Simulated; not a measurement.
Reaction: C2H5Cl (SMILES CCCl) → C2H4Cl (SMILES ClC[CH2], doublet) + H (doublet) (the C-H bond breaks)
Each species at its own B3LYP-D3(BJ)/def2-TZVP minimum.

Property: bond dissociation energy (0 K, harmonic B3LYP-D3(BJ) zero-point energies), in kcal/mol. Open shells are spin-unrestricted; no spin-orbit coupling. CBS(X,Y): correlation extrapolated as X^-3, Hartree-Fock from the larger set. A bracket is a step between two methods taken in the basis named. The functionals are non-relativistic, so their misses hold any scalar relativity. Double hybrids freeze cores in their MP2 part. 'core' is core correlation in cc-pwCVTZ (1s frozen past Ne), 'X2C' scalar relativity in cc-pVTZ-DK, both at CCSD(T). For partners of very few electrons the exact lower level stands in for a higher one.

CCSD(T)/CBS(cc-pV(T+d)Z,cc-pV(Q+d)Z) + [CCSDT(Q) - CCSD(T)]/cc-pV(D+d)Z + core + X2C gives 100.4 kcal/mol.

**Question.** What does PBE/def2-TZVPD give here, and how do the other levels compare?

**Answer.** PBE gives 94.9 kcal/mol, 5.5 kcal/mol below it. Differences of the others: r2SCAN/def2-TZVPD -6.6; wB97M-V/def2-TZVPD -0.9; B2PLYP/def2-TZVPD -3.4; CCSD(T)/CBS(cc-pV(T+d)Z,cc-pV(Q+d)Z) + core + X2C 0.1 kcal/mol. Nearer than PBE: wB97M-V/def2-TZVPD, B2PLYP/def2-TZVPD, CCSD(T)/CBS(cc-pV(T+d)Z,cc-pV(Q+d)Z) + core + X2C.
